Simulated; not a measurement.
**Worked example: the barrier**

An elementary step of C2H4ClF, singlet (C₂H₄ClF (CC(F)Cl) → C₂H₃F (C=CF) + HCl; bonds formed: Cl1–H8; bonds broken: Cl1–C2, C5–H8). “Start” is the structure reached by relaxing down from the saddle towards the reactants; PBE0-D4/def2-TZVP structures. The saddle:

Cl1  (-0.028, -1.967, 1.134)
C2  (-0.143, -0.153, -0.746)
H3  (0.561, -0.802, -1.254)
F4  (-1.357, -0.268, -1.160)
C5  (0.183, 0.776, 0.239)
H6  (-0.580, 1.500, 0.502)
H7  (1.218, 1.102, 0.252)
H8  (0.145, -0.188, 1.034)
(Å)

Computed with an electronic-structure code (basis: def2-TZVPP and def2-QZVPP); correlated methods freeze the cores.

Energies in eV:

| quantity | saddle | start |
| --- | --- | --- |
| Hartree–Fock, triple zeta (X = 3) | -17333.29814 | -17336.11296 |
| Hartree–Fock, quadruple zeta (X = 4) | -17333.88711 | -17336.67938 |
| MP2 correlation, X = 3 | -21.44286 | -21.36707 |
| MP2 correlation, X = 4 | -23.26627 | -23.17409 |
| CCSD(T) correlation, X = 3 | -23.30819 | -23.18345 |

Task: Work out the barrier at the basis limit: extrapolate Hartree–Fock as E(X) = E∞ + A exp(−7.88 √X) and the MP2 correlation as E(X) = E∞ + B X^−2.97 (the exponents that Neese and Valeev fitted for def2-TZVPP and QZVPP), then add CCSD(T) − MP2 in triple zeta.

Result: Each step is linear, so take the differences first (saddle − start): Hartree–Fock 2.81482 (X = 3) and 2.79227 (X = 4); MP2 correlation -0.07579 and -0.09218; CCSD(T) correlation -0.12474.
Two points give E∞ = E(4) + w [E(4) − E(3)], with w = 1/(exp(7.88 (2 − √3)) − 1) = 0.1377 for Hartree–Fock and w = 1/((4/3)^2.97 − 1) = 0.7407 for the correlation.
Hartree–Fock: 2.79227 + 0.1377 × (-0.02255) = 2.7892 eV.
MP2 correlation: -0.09218 + 0.7407 × (-0.01639) = -0.1043 eV.
CCSD(T) − MP2: -0.12474 − (-0.07579) = -0.0490 eV.
Sum: 2.7892 + (-0.1043) + (-0.0490) = 2.6359 eV, or 60.79 kcal/mol. Plain CCSD(T) in triple zeta gives 2.6901 eV, so the larger basis shifts the result by -0.0542 eV.

The T1 diagnostic stays at or below 0.023.

For scale, one of the runs: CCSD(T)/def2-TZVPP, 191 basis functions, launched by `dft run in.yaml --threads 2 --pin off --events-out ev --progress --plain --max-ram 4352MiB`. The run took 2.1 min on 2 CPU threads of an Arm Neoverse N1 (shared host), with 2.2 GiB of host memory at its peak.
